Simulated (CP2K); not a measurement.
# GFN2-xTB run of C3H2ClF (SMILES C=C=C(F)Cl)

Aim: the vertical ionisation energy of C3H2ClF at GFN2-xTB, from 2 runs. 

The calculation is run with CP2K 2026.2.

## Step 1: Starting point

The species is C3H2ClF (7 atoms), meant as a singlet with charge 0. SMILES: `C=C=C(F)Cl`. The shape is that of a GFN2-xTB optimisation.

Bond lengths: C1–C2 1.294 Å, C2–C3 1.297 Å, C3–F4 1.343 Å, C3–Cl5 1.732 Å, C1–H6 1.079 Å, C1–H7 1.079 Å. Angles: C1–C2–C3 178.7°, C2–C3–F4 123.3°, C2–C3–Cl5 124.1°, F4–C3–Cl5 112.6°, C2–C1–H6 121.6°, C2–C1–H7 121.7°, H6–C1–H7 116.7°.

## Step 2: Energy and forces at GFN2-xTB

Input file molecule.xyz:

```xyz
7

C     -0.377690    -1.040210     0.820850
C     -0.018680    -0.100150     0.006810
C      0.346770     0.858320    -0.786600
F      0.732230     0.657690    -2.057840
Cl     0.386020     2.529490    -0.334970
H      0.336540    -1.545040     1.452830
H     -1.405180    -1.360090     0.898910
```

Input file run.py:

```python
import numpy as np
from ase.io import read
from ase.calculators.cp2k import CP2K

atoms = read("molecule.xyz")
atoms.set_cell([14.1, 16.1, 15.5])
atoms.center()
template = """
&FORCE_EVAL
  METHOD QUICKSTEP
  &DFT
    &QS
      METHOD XTB
      EPS_DEFAULT 1.0E-10
      &XTB
        GFN_TYPE TBLITE
        &TBLITE
          METHOD GFN2
        &END TBLITE
        CHECK_ATOMIC_CHARGES F
      &END XTB
    &END QS
    &POISSON
      PERIODIC NONE
      POISSON_SOLVER ANALYTIC
    &END POISSON
    &SCF
      SCF_GUESS ATOMIC
      EPS_SCF 1.0E-06
      MAX_SCF 150
      ADDED_MOS 4
      &DIAGONALIZATION
        ALGORITHM STANDARD
      &END DIAGONALIZATION
      &MIXING
        METHOD DIRECT_P_MIXING
        ALPHA 0.4
      &END MIXING
    &END SCF
    &PRINT
      &MOMENTS
        PERIODIC F
        REFERENCE COM
        MAX_MOMENT 1
      &END MOMENTS
      &MO ON
        ENERGIES T
        OCCUPATION_NUMBERS T
        NDIGITS 6
        &EACH
          QS_SCF 0
        &END EACH
        ADD_LAST NUMERIC
      &END MO
      &HIRSHFELD OFF
      &END HIRSHFELD
    &END PRINT
  &END DFT
  &SUBSYS
  &END SUBSYS
&END FORCE_EVAL
"""
calculator = CP2K(command="cp2k.psmp -s", label="job", inp=template, basis_set=None, basis_set_file=None, potential_file=None, pseudo_potential=None, xc=None, cutoff=None, max_scf=None, charge=None, uks=False,
            force_eval_method=None, print_level="LOW", poisson_solver=None, stress_tensor=False)
atoms.calc = calculator
print("E / eV:", round(atoms.get_potential_energy(), 6))
forces = atoms.get_forces()
print(np.array2string(forces, precision=5, suppress_small=True))
print("largest force / (eV/A): %.4f" % np.linalg.norm(forces, axis=1).max())
```

The run is started by

```sh
$ OMP_NUM_THREADS=1 python run.py
```

What it wrote:

```text
E / eV: -452.873778
[[-0.00389  0.02389  0.00465]
 [ 0.01301 -0.02256 -0.00438]
 [-0.00975  0.00665  0.0084 ]
 [ 0.00155 -0.00305 -0.00327]
 [-0.00102 -0.00067  0.0017 ]
 [ 0.00158 -0.00278 -0.0039 ]
 [-0.00146 -0.00148 -0.00321]]
largest force / (eV/A): 0.0264
```

job.out, shortened:

```text
CP2K| version string:                                       CP2K version 2026.2
[...]
 GLOBAL| Method name                                                        CP2K
[...]
 GLOBAL| Run type                                                   ENERGY_FORCE
[...]
 *** WARNING in qs_kind_types.F:2330 :: Information provided in the input ***
 *** file regarding BASIS for KIND <C> will be ignored!                   ***
 *** WARNING in qs_kind_types.F:2330 :: Information provided in the input ***
 *** file regarding BASIS for KIND <F> will be ignored!                   ***
 *** WARNING in qs_kind_types.F:2330 :: Information provided in the input ***
 *** file regarding BASIS for KIND <Cl> will be ignored!                  ***
 *** WARNING in qs_kind_types.F:2330 :: Information provided in the input ***
 *** file regarding BASIS for KIND <H> will be ignored!                   ***
[...]
  *** SCF run converged in    15 steps ***
[...]
 ENERGY| Total FORCE_EVAL ( QS ) energy [hartree]            -16.642805826438114
[...]
```

It took 0.93 s on 1 thread of Arm Neoverse V1, shared host.

## Step 3: The doublet cation, same level

molecule.xyz is that of step 2.

Input file calc.py:

```python
import numpy as np
from ase.io import read
from ase.calculators.cp2k import CP2K

atoms = read("molecule.xyz")
atoms.set_cell([14.1, 16.1, 15.5])
atoms.center()
cp2k_input = """
&FORCE_EVAL
  METHOD Quickstep
  &DFT
    CHARGE 1
    MULTIPLICITY 2
    UKS T
    &QS
      METHOD XTB
      EPS_DEFAULT 1.0E-10
      &XTB
        GFN_TYPE TBLITE
        &TBLITE
          METHOD GFN2
        &END TBLITE
        CHECK_ATOMIC_CHARGES F
      &END XTB
    &END QS
    &POISSON
      PERIODIC NONE
      POISSON_SOLVER ANALYTIC
    &END POISSON
    &SCF
      SCF_GUESS ATOMIC
      EPS_SCF 1.0E-06
      MAX_SCF 150
      ADDED_MOS 2
      &DIAGONALIZATION
        ALGORITHM STANDARD
      &END DIAGONALIZATION
      &MIXING
        METHOD DIRECT_P_MIXING
        ALPHA 0.4
      &END MIXING
    &END SCF
    &PRINT
      &MOMENTS
        PERIODIC F
        REFERENCE COM
        MAX_MOMENT 1
      &END MOMENTS
      &MO ON
        ENERGIES T
        OCCUPATION_NUMBERS T
        NDIGITS 6
        &EACH
          QS_SCF 0
        &END EACH
        ADD_LAST NUMERIC
      &END MO
      &HIRSHFELD OFF
      &END HIRSHFELD
    &END PRINT
  &END DFT
  &SUBSYS
  &END SUBSYS
&END FORCE_EVAL
"""
calc = CP2K(command="cp2k.psmp -s", label="molecule", inp=cp2k_input, basis_set=None, basis_set_file=None, potential_file=None, pseudo_potential=None, xc=None, cutoff=None, max_scf=None, charge=None, uks=False,
            force_eval_method=None, print_level="LOW", poisson_solver=None, stress_tensor=False)
atoms.calc = calc
print("E / eV:", round(atoms.get_potential_energy(), 6))
forces = atoms.get_forces()
print(np.array2string(forces, precision=5, suppress_small=True))
print("largest force / (eV/A): %.4f" % np.linalg.norm(forces, axis=1).max())
```

The run is started by

```sh
$ OMP_NUM_THREADS=1 python calc.py
```

What it wrote:

```text
E / eV: -438.621726
[[ 0.53185  1.42502 -1.22852]
 [-1.09724 -2.97804  2.4679 ]
 [ 1.14564  2.76632 -2.65447]
 [-0.39813  0.04875  1.26892]
 [-0.02739 -0.81885 -0.18791]
 [ 0.08313 -0.23834  0.21747]
 [-0.23787 -0.20485  0.11661]]
largest force / (eV/A): 4.0203
```

molecule.out, shortened:

```text
CP2K| version string:                                       CP2K version 2026.2
[...]
 GLOBAL| Method name                                                        CP2K
[...]
 GLOBAL| Run type                                                   ENERGY_FORCE
[...]
 *** WARNING in qs_kind_types.F:2330 :: Information provided in the input ***
 *** file regarding BASIS for KIND <C> will be ignored!                   ***
 *** WARNING in qs_kind_types.F:2330 :: Information provided in the input ***
 *** file regarding BASIS for KIND <F> will be ignored!                   ***
 *** WARNING in qs_kind_types.F:2330 :: Information provided in the input ***
 *** file regarding BASIS for KIND <Cl> will be ignored!                  ***
 *** WARNING in qs_kind_types.F:2330 :: Information provided in the input ***
 *** file regarding BASIS for KIND <H> will be ignored!                   ***
[...]
  *** SCF run converged in    17 steps ***
[...]
 ENERGY| Total FORCE_EVAL ( QS ) energy [hartree]            -16.119052555333951
[...]
```

Wall time 0.95 s (1 thread of Arm Neoverse V1, shared host).

## Step 4: Results

At GFN2-xTB:

| quantity | value |
| --- | --- |
| singlet C3H2ClF: total energy | -16.64281 Eh |
| singlet C3H2ClF: dipole moment (from atomic charges alone) | 3.04 D |
| singlet C3H2ClF: HOMO energy | -11.11 eV |
| singlet C3H2ClF: LUMO energy | -7.00 eV |
| singlet C3H2ClF: HOMO–LUMO gap | 4.11 eV |
| doublet cation: total energy | -16.11905 Eh |
| doublet cation: HOMO energy (highest over α and β) | -17.67 eV |
| doublet cation: LUMO energy (lowest over α and β) | -17.42 eV |
| vertical ionisation energy (to the doublet cation) | 14.252 eV |

The vertical ionisation energy comes to 14.25 eV (329 kcal/mol). xTB total energies overstate such differences by several eV unless an empirical shift is taken off; none is applied here. The dipole (singlet C3H2ClF) comes from point charges on the atoms alone, without atomic dipoles, so it is partial.
